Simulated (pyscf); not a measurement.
9 silicon, germanium or tin steps of one kind (four-centre exchange, closed-shell): barrier in eV, from the separated reactants or the lowest minimum found. Optimised with ωB97X-D3(BJ)/def2-SVP in PySCF. Functionals in def2-TZVP; the last column is ωB97M-D3(BJ)/def2-TZVP. Rows were drawn at random from the steps of this kind and element class whose saddle was verified and whose references are stable.

```tsv
step	PBE	M06-2X	r²SCAN	ωB97M-D3(BJ)
H₂P–GeH₃ + H₂O → PH₃ + HO–GeH₃	…	1.64	1.66	1.79
HO–SiH₃ + HO–SnH₃ -> H₃Si–O–SnH₃ + H₂O	0.66	0.69	0.66	0.75
H₃Ge–GeH₃ + HCl → Cl–GeH₂–GeH₃ + H₂	1.40	1.43	1.47	1.63
AsH₃ + HO–SiH₃ → HO–SiH₂–AsH₂ + H₂	2.09	2.59	2.27	2.62
GeH₂ [singlet] + HF -> F–GeH: [singlet] + H₂	-0.20	0.13	-0.15	0.12
HO–AsH–O–SiH₃ + H₂ → H₃Si–O–AsH₂ + H₂O	…	2.14	1.89	2.02
H₂Si=S + HCl → S=SiH–Cl + H₂	0.30	0.60	0.34	0.63
H₂S + SiH₄ -> H₃Si–SH + H₂	1.76	2.14	1.89	2.17
HO–SiH(F)–F + HF → HO–Si(F)(F)–F + H₂	0.94	1.22	0.95	1.18
```

### Question
Complete the blanks.

### Answer

- H₂P–GeH₃ + H₂O → PH₃ + HO–GeH₃, PBE: 1.56
- HO–AsH–O–SiH₃ + H₂ → H₃Si–O–AsH₂ + H₂O, PBE: 1.70

Differences from the last column (eV): PBE: mean -0.30, median -0.32, mean size 0.30, lower in 9 of 9; M06-2X: mean -0.04, median -0.03, mean size 0.07, lower in 6 of 9; r²SCAN: mean -0.21, median -0.23, mean size 0.21, lower in 9 of 9. PBE is closest for row 2 (0.08 eV apart) and farthest for row 4 (0.53 eV). PBE, r²SCAN and M06-2X carry no added dispersion term. The last column is a level with limits of its own. Each barrier is that of the saddle found. Elements up to Kr have no core potential and no relativistic terms here. Elements past Kr carry the def2 core potentials, without spin-orbit coupling.
